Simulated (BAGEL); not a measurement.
# triplet H2SO3: levels of theory compared

Wanted: a comparison of 3 runs (UHF/3-21G, UHF/6-31G*, UHF/6-311+G**) of triplet H2SO3. 

Program for the calculation: BAGEL 1.2.2.

3 further runs of the same task are left out: 3 that didn't finish.

### Step 1. The system as given

H2SO3: 6 atoms, total charge 0, spin state triplet. SMILES of the parent species: `O=[SH](=O)O`. Geometry: relaxed at GFN2-xTB. That shape belongs to the parent species and isn't relaxed for this state.

Bond lengths: O1–S2 1.415 Å, S2–O3 1.424 Å, S2–O4 1.597 Å, S2–H5 1.386 Å, O4–H6 0.959 Å. Angles: O1–S2–O3 121.7°, O1–S2–O4 110.4°, O3–S2–O4 108.3°, O1–S2–H5 107.5°, O3–S2–H5 108.0°, O4–S2–H5 98.6°, S2–O4–H6 109.4°.

### Step 2. A single-point energy at UHF/3-21G (density fitting with qzvpp-jkfit) (run 1)

Contents of job.json:

```json
{ "bagel" : [

{
  "title" : "molecule",
  "basis" : "3-21g",
  "df_basis" : "qzvpp-jkfit",
  "angstrom" : "true",
  "geometry" : [
    { "atom" : "O", "xyz" : [       0.188250,      -1.192850,       1.224360 ] },
    { "atom" : "S", "xyz" : [       0.256180,      -0.315220,       0.116680 ] },
    { "atom" : "O", "xyz" : [       0.268070,      -0.800210,      -1.222620 ] },
    { "atom" : "O", "xyz" : [      -0.868700,       0.812960,       0.231790 ] },
    { "atom" : "H", "xyz" : [       1.372490,       0.488280,       0.290220 ] },
    { "atom" : "H", "xyz" : [      -1.216290,       1.007040,      -0.640440 ] }
  ]
},

{
  "title" : "uhf",
  "nopen" : 2
},

{
  "title" : "print",
  "file" : "orbitals.molden",
  "orbitals" : "true"
}

]}
```

The run is started by

```
$ BAGEL_NUM_THREADS=1 BAGEL job.json > job.out
```

The program printed:

```text
* using 1 threads per process

  ===============================================================
  ===============================================================

  *** Geometry ***

  { "atom" : "O", "xyz" : [      0.355741,     -2.254160,      2.313705 ] },
  { "atom" : "S", "xyz" : [      0.484110,     -0.595679,      0.220493 ] },
  { "atom" : "O", "xyz" : [      0.506579,     -1.512178,     -2.310417 ] },
  { "atom" : "O", "xyz" : [     -1.641605,      1.536272,      0.438020 ] },
  { "atom" : "H", "xyz" : [      2.593630,      0.922715,      0.548436 ] },
  { "atom" : "H", "xyz" : [     -2.298455,      1.903030,     -1.210256 ] },

  Number of auxiliary basis functions:      395

  Since a DF basis is specified, we compute 2- and 3-index integrals:
    o Being stored without compression. Storage requirement is 0.006 GB

  Number of basis functions:       44
  Number of electrons      :       42

    * METHOD: MOLECULE                             0.09

  *** Open-shell HF ***

  === Nuclear Repulsion ===
   202.3772877177

      * DIIS with orbital gradients will be used.

  === UHF iteration (3-21g) ===
      0       -619.10182942          0.07085453           0.04
      1       -619.31874200          0.04364124           0.04
      2       -619.38541401          0.02563954           0.04
      3       -619.41926430          0.00352766           0.04
      4       -619.42517099          0.00288673           0.04
      5       -619.43322151          0.00303892           0.04
      6       -619.43542595          0.00301453           0.04
      7       -619.43737937          0.00311417           0.04
      8       -619.42999776          0.00247792           0.04
      9       -619.42970173          0.00217401           0.04
     10       -619.43317576          0.00197700           0.04
     11       -619.44441396          0.00188328           0.04
     12       -619.45088940          0.00157281           0.04
     13       -619.44979900          0.00202074           0.04
     14       -619.45743586          0.00137428           0.04
     15       -619.45917388          0.00133345           0.04
[... 49 lines of this table left out ...]
     65       -619.46350801          0.00000009           0.04
     66       -619.46350801          0.00000006           0.04
     67       -619.46350801          0.00000005           0.04
     68       -619.46350801          0.00000004           0.04
     69       -619.46350801          0.00000003           0.04
     70       -619.46350801          0.00000003           0.04
     71       -619.46350801          0.00000001           0.04
     72       -619.46350801          0.00000001           0.04
    * SCF iteration converged.

    * S^2 (UHF) is 2.0367

    * Permanent dipole moment:
           (    0.669877,    -0.489235,     0.757627) a.u.

    * METHOD: UHF                                  2.83

    * METHOD: PRINT                                0.00

  ===============================================================
```

Wall time 3.3 s (1 thread of Arm Neoverse V2, shared host); peak memory 0.081 GiB.

### Step 3. The energy at UHF/6-31G(d) (density fitting with qzvpp-jkfit, spherical functions) (run 2)

Contents of calc.json:

```json
{ "bagel": [

{
  "title": "molecule",
  "basis": "6-31gs.json",
  "df_basis": "qzvpp-jkfit",
  "angstrom": true,
  "geometry": [
    { "atom": "O", "xyz": [       0.188250,      -1.192850,       1.224360 ] },
    { "atom": "S", "xyz": [       0.256180,      -0.315220,       0.116680 ] },
    { "atom": "O", "xyz": [       0.268070,      -0.800210,      -1.222620 ] },
    { "atom": "O", "xyz": [      -0.868700,       0.812960,       0.231790 ] },
    { "atom": "H", "xyz": [       1.372490,       0.488280,       0.290220 ] },
    { "atom": "H", "xyz": [      -1.216290,       1.007040,      -0.640440 ] }
  ]
},

{ "title": "uhf", "nopen": 2 },

{ "title": "print", "file": "orbitals.molden", "orbitals": true }

]}
```

The basis set 6-31G* is read from a file made from the Basis Set Exchange's data (not shown).

The run is started by

```
$ BAGEL_NUM_THREADS=1 BAGEL calc.json > calc.out
```

The program printed:

```text
* using 1 threads per process

  ===============================================================
  ===============================================================

  *** Geometry ***

  { "atom" : "O", "xyz" : [      0.355741,     -2.254160,      2.313705 ] },
  { "atom" : "S", "xyz" : [      0.484110,     -0.595679,      0.220493 ] },
  { "atom" : "O", "xyz" : [      0.506579,     -1.512178,     -2.310417 ] },
  { "atom" : "O", "xyz" : [     -1.641605,      1.536272,      0.438020 ] },
  { "atom" : "H", "xyz" : [      2.593630,      0.922715,      0.548436 ] },
  { "atom" : "H", "xyz" : [     -2.298455,      1.903030,     -1.210256 ] },

  Number of auxiliary basis functions:      395

  Since a DF basis is specified, we compute 2- and 3-index integrals:
    o Being stored without compression. Storage requirement is 0.013 GB

  Number of basis functions:       64
  Number of electrons      :       42

    * METHOD: MOLECULE                             0.12

  *** Open-shell HF ***

  === Nuclear Repulsion ===
   202.3772877177

      * DIIS with orbital gradients will be used.

  === UHF iteration (6-31gs.json) ===
      0       -622.37796868          0.06537814           0.06
      1       -622.57970940          0.05072113           0.06
      2       -622.68380671          0.03517381           0.06
      3       -622.78682444          0.00261239           0.06
      4       -622.79301995          0.00223291           0.06
      5       -622.79767993          0.00210708           0.06
      6       -622.80084426          0.00204778           0.06
      7       -622.81065347          0.00196942           0.06
      8       -622.81599905          0.00174216           0.06
      9       -622.81905067          0.00203614           0.06
     10       -622.81651557          0.00197837           0.06
     11       -622.81566258          0.00203554           0.06
     12       -622.81548543          0.00141509           0.06
     13       -622.81976023          0.00136694           0.06
     14       -622.82287132          0.00118711           0.06
     15       -622.82453588          0.00133416           0.06
[... 44 lines of this table left out ...]
     60       -622.82774431          0.00000010           0.06
     61       -622.82774431          0.00000009           0.06
     62       -622.82774431          0.00000008           0.06
     63       -622.82774431          0.00000005           0.06
     64       -622.82774431          0.00000003           0.06
     65       -622.82774431          0.00000002           0.06
     66       -622.82774431          0.00000001           0.06
     67       -622.82774431          0.00000001           0.06
    * SCF iteration converged.

    * S^2 (UHF) is 2.0374

    * Permanent dipole moment:
           (    0.786853,    -0.462395,     0.666128) a.u.

    * METHOD: UHF                                  4.11

    * METHOD: PRINT                                0.01

  ===============================================================
```

Wall time 4.5 s (1 thread of Arm Neoverse V2, shared host); peak memory 0.081 GiB.

### Step 4. The energy at UHF/6-311+G(d,p) (density fitting with qzvpp-jkfit) (run 3)

Contents of hf.json:

```json
{ "bagel": [

{
  "title": "molecule",
  "basis": "6-311+gss.json",
  "df_basis": "qzvpp-jkfit",
  "angstrom": "true",
  "geometry": [
    { "atom": "O", "xyz": [       0.188250,      -1.192850,       1.224360 ] },
    { "atom": "S", "xyz": [       0.256180,      -0.315220,       0.116680 ] },
    { "atom": "O", "xyz": [       0.268070,      -0.800210,      -1.222620 ] },
    { "atom": "O", "xyz": [      -0.868700,       0.812960,       0.231790 ] },
    { "atom": "H", "xyz": [       1.372490,       0.488280,       0.290220 ] },
    { "atom": "H", "xyz": [      -1.216290,       1.007040,      -0.640440 ] }
  ]
},

{
  "title": "uhf",
  "nopen": 2
},

{
  "title": "print",
  "file": "orbitals.molden",
  "orbitals": "true"
}

]}
```

The basis set 6-311+G** is read from a file made from the Basis Set Exchange's data (not shown).

The run is started by

```
$ BAGEL_NUM_THREADS=1 BAGEL hf.json > hf.out
```

The program printed:

```text
* using 1 threads per process

  ===============================================================
  ===============================================================

  *** Geometry ***

  { "atom" : "O", "xyz" : [      0.355741,     -2.254160,      2.313705 ] },
  { "atom" : "S", "xyz" : [      0.484110,     -0.595679,      0.220493 ] },
  { "atom" : "O", "xyz" : [      0.506579,     -1.512178,     -2.310417 ] },
  { "atom" : "O", "xyz" : [     -1.641605,      1.536272,      0.438020 ] },
  { "atom" : "H", "xyz" : [      2.593630,      0.922715,      0.548436 ] },
  { "atom" : "H", "xyz" : [     -2.298455,      1.903030,     -1.210256 ] },

  Number of auxiliary basis functions:      395

  Since a DF basis is specified, we compute 2- and 3-index integrals:
    o Being stored without compression. Storage requirement is 0.037 GB

  Number of basis functions:      108
  Number of electrons      :       42

    * METHOD: MOLECULE                             0.15

  *** Open-shell HF ***

  === Nuclear Repulsion ===
   202.3772877177

      * DIIS with orbital gradients will be used.

  === UHF iteration (6-311+gss.json) ===
      0       -622.41310260          0.06360567           0.12
      1       -622.63842902          0.05171292           0.12
      2       -622.76385425          0.03744321           0.12
      3       -622.90300874          0.00240283           0.12
      4       -622.91115044          0.00231580           0.11
      5       -622.91645230          0.00208785           0.12
      6       -622.91767370          0.00207555           0.12
      7       -622.93081130          0.00203889           0.12
      8       -622.93675498          0.00181642           0.12
      9       -622.93793242          0.00208565           0.12
     10       -622.94545305          0.00218143           0.12
     11       -622.93903773          0.00210777           0.12
     12       -622.94231330          0.00123678           0.12
     13       -622.94275061          0.00116821           0.12
     14       -622.94370031          0.00096661           0.12
     15       -622.94778830          0.00098652           0.12
[... 65 lines of this table left out ...]
     81       -622.95020618          0.00000003           0.12
     82       -622.95020618          0.00000003           0.11
     83       -622.95020618          0.00000003           0.12
     84       -622.95020618          0.00000003           0.11
     85       -622.95020618          0.00000002           0.11
     86       -622.95020618          0.00000002           0.12
     87       -622.95020618          0.00000001           0.12
     88       -622.95020618          0.00000001           0.12
    * SCF iteration converged.

    * S^2 (UHF) is 2.0464

    * Permanent dipole moment:
           (    1.468303,     0.082893,     0.718488) a.u.

    * METHOD: UHF                                 10.43

    * METHOD: PRINT                                0.02

  ===============================================================
```

Wall time 11 s (1 thread of Arm Neoverse V2, shared host); peak memory 0.12 GiB.

### Step 5. The series

| run | level | energy (Eh) | dipole moment (D) | ⟨S²⟩ | wall time |
| --- | --- | --- | --- | --- | --- |
| 1 | UHF/3-21G (density fitting with qzvpp-jkfit) | -619.463508 | 2.86 | 2.037 | 3.3 s |
| 2 | UHF/6-31G* (density fitting with qzvpp-jkfit, spherical functions) | -622.827744 | 2.87 | 2.037 | 4.5 s |
| 3 | UHF/6-311+G** (density fitting with qzvpp-jkfit) | -622.950206 | 4.16 | 2.046 | 11 s |

### Step 6. Results

```
            quantity          value
 run 3: total energy  -622.95021 Eh
run 3: dipole moment         4.16 D
         run 3: ⟨S²⟩          2.046
```

In words: The dipole moment (its size) runs from 2.86 D (UHF/3-21G) to 4.16 D (UHF/6-311+G**). All runs together took 19 s, the longest 11 s.
